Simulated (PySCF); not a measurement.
**C2H4O (acetaldehyde) at 6 levels**

Wanted: a comparison of 6 runs (HF/STO-3G, HF/3-21G, HF/def2-SVP, B3LYP/6-31G*, BP86/aug-cc-pVDZ, MP2/aug-cc-pVDZ) of C2H4O (acetaldehyde). 

The calculation is run with PySCF 2.14.0.

### Step 1. The system as given

The species is C2H4O (7 atoms), meant as a singlet with charge 0. SMILES: `CC=O`. The coordinates come from a PBE0-D4/def2-TZVP relaxation.

Bond lengths: C1–C2 1.494 Å, C2–O3 1.200 Å, C1–H4 1.095 Å, C1–H5 1.089 Å, C1–H6 1.095 Å, C2–H7 1.113 Å. Angles: C1–C2–O3 124.8°, C1–C2–H7 115.0°, O3–C2–H7 120.2°, C2–C1–H4 109.4°, C2–C1–H5 110.9°, C2–C1–H6 109.4°, H4–C1–H5 110.2°, H4–C1–H6 106.5°, H5–C1–H6 110.2°.

### Step 2. Energy and forces at HF/STO-3G (run 1)

Input file mol.xyz:

```xyz
7

C     -0.499870     0.318980    -0.256180
C      0.667960    -0.423170     0.307880
O      1.559240    -0.892950    -0.343730
H     -1.426940    -0.181110     0.041630
H     -0.436060     0.378160    -1.341720
H     -0.535360     1.324010     0.176110
H      0.671030    -0.523920     1.416030
```

Input file run.py:

```python
# CC=O
from pyscf import gto, scf

mol = gto.Mole()
mol.atom = 'mol.xyz'
mol.basis = 'sto-3g'
mol.max_memory = 1860
mol.verbose = 3
mol.build()

mf = scf.RHF(mol)
mf.conv_tol = 1e-10
mf.kernel()
if not mf.converged:
    mf = mf.newton().run(mf.mo_coeff, mf.mo_occ)

etot = mf.e_tot
print('Final energy', etot)
grad = mf.nuc_grad_method().kernel()
mf.analyze()
```

Run with:

```bash
$ OMP_NUM_THREADS=1 python run.py
```

The program printed:

```text
converged SCF energy = -150.943618030546
Final energy -150.94361803054628
--------------- RHF gradients ---------------
         x                y                z
0 C     0.0311585635    -0.0187016346     0.0028224500
1 C     0.0006080427     0.0031978281    -0.0398500329
2 O    -0.0312099337     0.0163261515     0.0242140985
3 H    -0.0046440469    -0.0022388084     0.0053568858
4 H     0.0018303391    -0.0007264053    -0.0040199298
5 H    -0.0007089253     0.0043923427     0.0059497987
6 H     0.0029659606    -0.0022494739     0.0055267297
----------------------------------------------
**** MO energy ****
MO #1   energy= -20.2912232215538  occ= 2
MO #2   energy= -11.1247271065063  occ= 2
MO #3   energy= -11.0559165930684  occ= 2
MO #4   energy= -1.33979218923141  occ= 2
MO #5   energy= -0.967319381715722 occ= 2
MO #6   energy= -0.741844880694512 occ= 2
MO #7   energy= -0.615482956775292 occ= 2
MO #8   energy= -0.562010373047989 occ= 2
MO #9   energy= -0.549403311310481 occ= 2
MO #10  energy= -0.502025755785183 occ= 2
MO #11  energy= -0.41938776026341  occ= 2
MO #12  energy= -0.336256015758714 occ= 2
MO #13  energy= 0.297814065784083  occ= 0
MO #14  energy= 0.623405276679551  occ= 0
MO #15  energy= 0.67707945950776   occ= 0
MO #16  energy= 0.697683845086493  occ= 0
MO #17  energy= 0.723053157810645  occ= 0
MO #18  energy= 0.776555548043665  occ= 0
MO #19  energy= 1.00049456836135   occ= 0
 ** Mulliken atomic charges  **
charge of    0C =     -0.13164
charge of    1C =      0.12346
charge of    2O =     -0.14363
charge of    3H =      0.04713
charge of    4H =      0.04957
charge of    5H =      0.04713
charge of    6H =      0.00799
Dipole moment(X, Y, Z, Debye): -1.42389,  0.77607,  0.75471
```

Wall time 0.97 s (1 thread of Arm Neoverse V1, shared host); peak memory 0.12 GiB.

### Step 3. Energy and gradient at HF/3-21G (run 2)

Input file input.py:

```python
from pyscf import gto, scf

mol = gto.Mole()
mol.atom = '''
C       -0.499870       0.318980      -0.256180
C        0.667960      -0.423170       0.307880
O        1.559240      -0.892950      -0.343730
H       -1.426940      -0.181110       0.041630
H       -0.436060       0.378160      -1.341720
H       -0.535360       1.324010       0.176110
H        0.671030      -0.523920       1.416030
'''
mol.max_memory = 1860
mol.verbose = 4
mol.basis = '3-21g'
mol.build()

mf = scf.RHF(mol)
mf.conv_tol = 1e-10
mf.kernel()
if not mf.converged:
    mf = mf.newton().run(mf.mo_coeff, mf.mo_occ)

e_tot = mf.e_tot
print('Final energy', e_tot)
grad = mf.nuc_grad_method().kernel()
mf.analyze()
```

Run with:

```bash
$ OMP_NUM_THREADS=1 python input.py
```

The program printed:

```text
PySCF version 2.14.0

[... 77 lines left out ...]
Total Energy =                        -152.054379864247011
[... 3 lines left out ...]
Two-electron Coulomb Energy =          142.908154515873889
[... 5 lines left out ...]
MO #3   energy= -11.1816474986344  occ= 2
[... 3 lines left out ...]
MO #7   energy= -0.6757066114719   occ= 2
[... 3 lines left out ...]
MO #11  energy= -0.495427580925702 occ= 2
[... 3 lines left out ...]
MO #15  energy= 0.303521529769055  occ= 0
[... 3 lines left out ...]
MO #19  energy= 0.527801809239681  occ= 0
[... 3 lines left out ...]
MO #23  energy= 1.02015114864884   occ= 0
[... 3 lines left out ...]
MO #27  energy= 1.30783565988435   occ= 0
[... 3 lines left out ...]
MO #31  energy= 1.89602196502482   occ= 0
[... 3 lines left out ...]
MO #35  energy= 3.46501920445682   occ= 0
[... 6 lines left out ...]
pop of  0 C 2py           1.09822
pop of  0 C 2pz           1.12417
pop of  0 C 3px           0.00299
pop of  0 C 3py           0.00169
pop of  0 C 3pz           0.00215
pop of  1 C 1s            1.99978
pop of  1 C 2s            0.96996
pop of  1 C 3s            0.00696
pop of  1 C 2px           0.87112
pop of  1 C 2py           0.80959
pop of  1 C 2pz           1.02314
pop of  1 C 3px           0.01937
pop of  1 C 3py           0.00735
pop of  1 C 3pz           0.01175
pop of  2 O 1s            1.99978
pop of  2 O 2s            1.68830
pop of  2 O 3s            0.00400
pop of  2 O 2px           1.52091
pop of  2 O 2py           1.37210
pop of  2 O 2pz           1.78137
pop of  2 O 3px           0.00128
pop of  2 O 3py           0.00075
pop of  2 O 3pz           0.00311
pop of  3 H 1s            0.88040
pop of  3 H 2s            0.00934
pop of  4 H 1s            0.87314
pop of  4 H 2s            0.01147
pop of  5 H 1s            0.88040
pop of  5 H 2s            0.00934
pop of  6 H 1s            0.92435
pop of  6 H 2s            0.01096
 ** Mulliken atomic charges  **
charge of    0C =     -0.30997
charge of    1C =      0.28098
charge of    2O =     -0.37160
charge of    3H =      0.11026
charge of    4H =      0.11539
charge of    5H =      0.11026
charge of    6H =      0.06468
Dipole moment(X, Y, Z, Debye): -2.35583,  1.28384,  1.25054
```

Run time: 1 s. Hardware: 1 thread of Arm Neoverse V1, shared host; peak memory 0.12 GiB.

### Step 4. Energy and gradient at HF/def2-SVP (run 3)

Input file run.py:

```python
from pyscf import gto, scf

mol = gto.M(
    atom='''
C     -0.944617     0.602785    -0.484110
C      1.262261    -0.799675     0.581809
O      2.946537    -1.687431    -0.649556
H     -2.696526    -0.342248     0.078669
H     -0.824034     0.714619    -2.535483
H     -1.011684     2.502016     0.332800
H      1.268063    -0.990065     2.675909
''',
    verbose=4,
    charge=0,
    max_memory=1860,
    basis='def2-svp',
    unit='bohr',
)

hf = scf.RHF(mol)
hf.conv_tol = 1e-10
hf.kernel()
if not hf.converged:
    hf = hf.newton().run(hf.mo_coeff, hf.mo_occ)

etot = hf.e_tot
print(f'total energy: {etot:.8f} hartree')
grad = hf.nuc_grad_method().kernel()
hf.analyze()
```

Run with:

```bash
$ OMP_NUM_THREADS=1 python run.py
```

The program printed:

```text
PySCF version 2.14.0

[... 78 lines left out ...]
Nuclear Repulsion Energy =              69.998176687858589
[... 7 lines left out ...]
MO #2   energy= -11.3367590974902  occ= 2
[... 5 lines left out ...]
MO #8   energy= -0.628547958129961 occ= 2
[... 5 lines left out ...]
MO #14  energy= 0.180309124781858  occ= 0
[... 5 lines left out ...]
MO #20  energy= 0.6073592398127    occ= 0
[... 5 lines left out ...]
MO #26  energy= 0.847589070648909  occ= 0
[... 5 lines left out ...]
MO #32  energy= 1.16381453794413   occ= 0
[... 5 lines left out ...]
MO #38  energy= 1.66611931523582   occ= 0
[... 5 lines left out ...]
MO #44  energy= 2.0604047865152    occ= 0
[... 5 lines left out ...]
MO #50  energy= 2.68179092968734   occ= 0
[... 5 lines left out ...]
MO #56  energy= 3.07467552953954   occ= 0
[... 5 lines left out ...]
MO #62  energy= 4.01808880804286   occ= 0
[... 33 lines left out ...]
pop of  2 O 2px           1.54549
pop of  2 O 2py           1.42593
pop of  2 O 2pz           1.77873
pop of  2 O 3px           0.00291
pop of  2 O 3py           0.00147
pop of  2 O 3pz           0.00500
pop of  2 O 3dxy          0.00270
pop of  2 O 3dyz          0.00180
pop of  2 O 3dz^2         0.00117
pop of  2 O 3dxz          0.00405
pop of  2 O 3dx2-y2       0.00245
pop of  3 H 1s            0.88926
pop of  3 H 2s            0.00828
pop of  3 H 2px           0.00147
pop of  3 H 2py           0.00033
pop of  3 H 2pz           0.00010
pop of  4 H 1s            0.88292
pop of  4 H 2s            0.01073
pop of  4 H 2px           0.00002
pop of  4 H 2py           0.00002
pop of  4 H 2pz           0.00183
pop of  5 H 1s            0.88925
pop of  5 H 2s            0.00828
pop of  5 H 2px           0.00008
pop of  5 H 2py           0.00161
pop of  5 H 2pz           0.00021
pop of  6 H 1s            0.93619
pop of  6 H 2s            0.01064
pop of  6 H 2px           0.00038
pop of  6 H 2py           0.00019
pop of  6 H 2pz           0.00240
 ** Mulliken atomic charges  **
charge of    0C =     -0.28156
charge of    1C =      0.36841
charge of    2O =     -0.44267
charge of    3H =      0.10056
charge of    4H =      0.10449
charge of    5H =      0.10056
charge of    6H =      0.05020
Dipole moment(X, Y, Z, Debye): -2.46517,  1.34172,  1.32768
```

Run time: 2 s. Hardware: 1 thread of Arm Neoverse V1, shared host; peak memory 0.13 GiB.

Runs 4 to 5 aren't shown in full; the table further down has their settings and results.

### Step 5. Energy and gradient at MP2/aug-cc-pVDZ (run 6)

Input file input.py:

```python
import pyscf.grad
from pyscf import gto, scf, mp

molecule = gto.M(
    atom='''
C     -0.944617     0.602785    -0.484110
C      1.262261    -0.799675     0.581809
O      2.946537    -1.687431    -0.649556
H     -2.696526    -0.342248     0.078669
H     -0.824034     0.714619    -2.535483
H     -1.011684     2.502016     0.332800
H      1.268063    -0.990065     2.675909
''',
    max_memory=1860,
    basis='aug-cc-pvdz',
    spin=0,
    unit='bohr',
    verbose=3,
    charge=0,
)

mf = scf.RHF(molecule)
mf.conv_tol = 1e-10
mf.kernel()
if not mf.converged:
    mf = mf.newton().run(mf.mo_coeff, mf.mo_occ)

pt = mp.MP2(mf, frozen=3).run()
energy = pt.e_tot
print('Final energy', energy)
grad = pt.Gradients().kernel()
dip = mf.dip_moment()
pop, q = mf.mulliken_pop()
```

Run with:

```bash
$ OMP_NUM_THREADS=1 python input.py
```

The program printed:

```text
converged SCF energy = -152.93907156699
[... 2 lines left out ...]
Final energy -153.4170099336563
[... 10 lines left out ...]
Dipole moment(X, Y, Z, Debye): -2.57543,  1.40616,  1.33757
[... 74 lines left out ...]
pop of  3 H 2py           0.00826
pop of  3 H 2pz           0.00602
pop of  3 H 3px          -0.02156
pop of  3 H 3py          -0.00868
pop of  3 H 3pz          -0.01482
pop of  4 H 1s            0.75935
pop of  4 H 2s            0.28120
pop of  4 H 3s            0.00596
pop of  4 H 2px           0.00451
pop of  4 H 2py           0.00482
pop of  4 H 2pz           0.02172
pop of  4 H 3px          -0.01143
pop of  4 H 3py          -0.01436
pop of  4 H 3pz          -0.00378
pop of  5 H 1s            0.75419
pop of  5 H 2s            0.23520
pop of  5 H 3s            0.01314
pop of  5 H 2px           0.00502
pop of  5 H 2py           0.01867
pop of  5 H 2pz           0.00724
pop of  5 H 3px          -0.01857
pop of  5 H 3py          -0.01351
pop of  5 H 3pz          -0.01298
pop of  6 H 1s            0.77023
pop of  6 H 2s            0.32858
pop of  6 H 3s           -0.02316
pop of  6 H 2px           0.00213
pop of  6 H 2py           0.00257
pop of  6 H 2pz           0.02203
pop of  6 H 3px          -0.01467
pop of  6 H 3py          -0.01483
pop of  6 H 3pz          -0.00256
 ** Mulliken atomic charges  **
charge of    0C =      0.10747
charge of    1C =      0.62804
charge of    2O =     -0.64042
charge of    3H =      0.01162
charge of    4H =     -0.04799
charge of    5H =      0.01160
charge of    6H =     -0.07032
```

Wall time 15 s (1 thread of Arm Neoverse V1, shared host); peak memory 0.96 GiB.

### Step 6. The series

```csv
run,level,Cartesian functions,integration grid,energy (Eh),dipole moment (D) of the reference,HOMO energy (eV),LUMO energy (eV),wall time
1,HF/STO-3G,no,–,-150.943618,1.79,-9.15,8.10,0.97 s
2,HF/3-21G,no,–,-152.054380,2.96,-11.27,4.47,1 s
3,HF/def2-SVP,no,–,-152.800594,3.10,-11.57,4.15,2 s
4,B3LYP/6-31G* (Cartesian functions),yes,5,-153.829760,2.61,-6.92,-0.49,10 s
5,BP86/aug-cc-pVDZ,no,5,-153.848967,2.74,-6.01,-2.03,27 s
6,MP2/aug-cc-pVDZ,no,–,-153.417010,3.22,-11.57,0.88,15 s
```

### Step 7. Outcome

| quantity | value |
| --- | --- |
| run 6: total energy | -153.41701 Eh |
| run 6: dipole moment (Hartree–Fock density) | 3.22 D |
| run 6: HOMO energy (Hartree–Fock orbitals) | -11.57 eV |
| run 6: LUMO energy (Hartree–Fock orbitals) | 0.88 eV |
| run 6: HOMO–LUMO gap (Hartree–Fock orbitals) | 12.45 eV |
| run 6: correlation energy (3 core orbitals frozen) | -477.9 mEh |
| run 6: largest force on an atom | 2.196 eV/Å |

Over runs 1, 2, 3, 4, 5 the dipole moment (its size) runs from 1.79 D (HF/STO-3G) to 3.10 D (HF/def2-SVP). Over runs 1, 2, 3, 4, 5 the HOMO–LUMO gap runs from 3.98 eV (BP86/aug-cc-pVDZ) to 17.25 eV (HF/STO-3G). The two ends differ in method and basis. Totals of different functionals can't be ranked against each other. In run 1 the basis is minimal, so the values are rough. All runs together took 56 s, the longest 27 s.
